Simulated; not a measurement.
Input (B3LYP/def2-TZVPD):

Input:
```yaml
crystal:
  periodic: [false, false, false]
  atoms:
    - {symbol: Li, position_ang: [-0.00000000, -0.00000000, -1.36098014]}
    - {symbol: Li, position_ang: [0.00000000, 0.00000000, 1.36098014]}
basis:
  gaussian:
    orbitals: def2-TZVPD
hamiltonian:
  xc: {name: B3LYP}
magnetization: {spin_polarized: true, initial_magnetization: 2}
```

End of the output:

```
Functional definition: B3LYP
integrals: 0.01 GiB planned
330 factors; their error is unknown
mean field: 0.08 GiB planned
mean field evaluation 1: about -407.5207 eV, gradient 7.1e-1 eV
mean field evaluation 2: about -407.5390 eV, gradient 1.9e-1 eV
mean field evaluation 4: about -407.5398 eV, gradient 3.4e-2 eV
mean field evaluation 8: about -407.5399 eV, gradient 1.7e-4 eV
mean field evaluation 16: about -407.1833 eV, gradient 2.3e-2 eV
mean field evaluation 32: about -406.7936 eV, gradient 2.7e-1 eV
mean field -407.53985366 eV, -14.9768133817 hartree, gradient 1.4e-5 eV, S^2 2.000018; 8 other end points of the search recorded, 0 dependent functions left out
reference -407.54008638 eV, -14.9768219340 hartree; 4, 2 occupied and 30, 32 virtual orbitals, 330 factors
Total energy: -407.54008638 eV, -14.9768219340 hartree
```
